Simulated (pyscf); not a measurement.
C⁻≡N⁺–CH₃ (SMILES [C-]#[N+]C) → C₂H₃N (SMILES [C]1CN1) [singlet], a rearrangement (singlet surface; C–H broken, C–C, H–N formed). Structures and frequencies: ωB97X-D3(BJ)/def2-SVP in PySCF. MP2 and CC: frozen core, UHF for open shells. ΔMP2 is the change of the MP2 total energy from the triple- to the quadruple-zeta basis. Energies in kcal/mol from the reactant's lowest minimum found.

Small-basis levels: PySCF, no dispersion term, spherical d functions. 

Problem. In single points B3LYP/6-31G* puts the saddle at 84.2 kcal/mol and the reaction energy at +54.8 kcal/mol. Should these be trusted to within a few kcal/mol? Compare with CCSD(T)/def2-TZVPP + ΔMP2(QZVPP).

Solution. CCSD(T)/def2-TZVPP + ΔMP2(QZVPP) gives ΔE‡ = 81.0 kcal/mol and ΔE = +53.5 kcal/mol. B3LYP/6-31G* lies 3.2 kcal/mol over it in the barrier and 1.3 kcal/mol over it in the reaction energy, so on this step it does not hold to within 3.0 kcal/mol. CCSD(T)/def2-TZVPP + ΔMP2(QZVPP) has limits of its own. The same reactants have a lower exit, to H₃C–C≡N (barrier +39.0 kcal/mol at ωB97M-D3(BJ), against +81.9 kcal/mol here). C⁻≡N⁺–CH₃ lies 22.5 kcal/mol over its isomer H₃C–C≡N, and others may lie lower still (electronic energy, ωB97M-D3(BJ)). cyclic C₂H₃N (SMILES [C]1CN1) [singlet] lies 74.8 kcal/mol over its isomer H₃C–C≡N, and others may lie lower still (electronic energy, ωB97M-D3(BJ)). This is the saddle that the search found; another between the same sides may lie lower. The CCSD(T) − MP2 part came from the unnamed code, without density fitting, on the same reference.
